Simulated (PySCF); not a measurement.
Geometries of 5 isomers of C3H5FS, from PBE0-D3(BJ)/def2-SVP geometry optimisation, gas phase (PySCF 2.14.0). One conformer each, no zero-point energy, no frequencies.

Question: Which is lowest in electronic energy at this level?
A.
```xyz
10
angstrom
C     -1.276    0.032   -0.262
C      0.063    0.581    0.086
S      0.413    2.165    0.183
C      1.143   -0.434    0.357
F      0.692   -1.722    0.249
H     -1.198   -0.603   -1.161
H     -1.628   -0.638    0.540
H     -2.000    0.837   -0.430
H      1.971   -0.279   -0.357
H      1.544   -0.275    1.373
```
B.
```xyz
10
angstrom
C     -1.103   -0.006   -0.078
C      0.347    0.368   -0.105
F      0.511    1.697    0.109
C      1.401   -0.494    0.459
S      1.436   -0.359   -1.357
H     -1.229   -1.080   -0.260
H     -1.532    0.252    0.904
H     -1.650    0.551   -0.852
H      1.122   -1.473    0.865
H      2.216    0.015    0.985
```
C.
```xyz
10
angstrom
F      0.105    1.845   -0.204
C     -0.399    0.643   -0.553
C     -1.005   -0.212    0.497
C      0.324   -0.597   -0.121
S      1.770   -0.474    0.918
H     -0.831    0.657   -1.560
H     -0.963    0.181    1.516
H     -1.890   -0.808    0.260
H      0.324   -1.435   -0.826
H      2.554    0.175    0.029
```
D.
```xyz
10
angstrom
F      1.800   -0.160    1.351
C      1.104   -0.224    0.186
C     -0.390   -0.473    0.358
C     -0.857    0.610   -0.622
S      0.807    1.387   -0.642
H      1.630   -0.932   -0.476
H     -0.737   -1.498    0.158
H     -0.650   -0.207    1.393
H     -1.125    0.222   -1.615
H     -1.659    1.272   -0.268
```
E.
```xyz
10
angstrom
C     -1.659    0.255   -0.064
S     -0.432    1.477    0.447
C      1.097    0.649    0.338
C      1.437   -0.580   -0.056
F      0.568   -1.499   -0.486
H     -2.626    0.770    0.016
H     -1.503   -0.066   -1.101
H     -1.658   -0.618    0.602
H      1.922    1.289    0.662
H      2.469   -0.939   -0.056
```

Answer: B. That is `F[C@@]1(CS1)C`, 3.5 kcal/mol below the next.

```tsv
SMILES	atoms numbered as above	E (Eh)	relative (kcal/mol)	relative (kJ/mol)	dipole (D)
C[C@@]1(F)CS1	[CH3:1][C@@:2]1([F:3])[CH2:4][S:5]1	-614.68571	0.0	0.0	2.18
F[C@H]1CCS1	[F:1][C@H:2]1[CH2:3][CH2:4][S:5]1	-614.68013	3.5	14.7	2.48
CC(=S)CF	[CH3:1][C:2](=[S:3])[CH2:4][F:5]	-614.67960	3.8	16.1	1.08
CS/C=C\F	[CH3:1][S:2]/[CH:3]=[CH:4]\[F:5]	-614.66768	11.3	47.4	0.38
F[C@@H]1C[C@@H]1S	[F:1][C@@H:2]1[CH2:3][C@@H:4]1[SH:5]	-614.66399	13.6	57.0	2.03
```

As drawn, the highest has an S–H bond, which the lowest lacks.

Cost: 5 timed runs behind this (PBE0-D3(BJ)/def2-SVP geometry optimisation; inputs of 10 atoms) needed 17 to 41 s of wall time each (median 26 s), on one thread (processor not recorded).
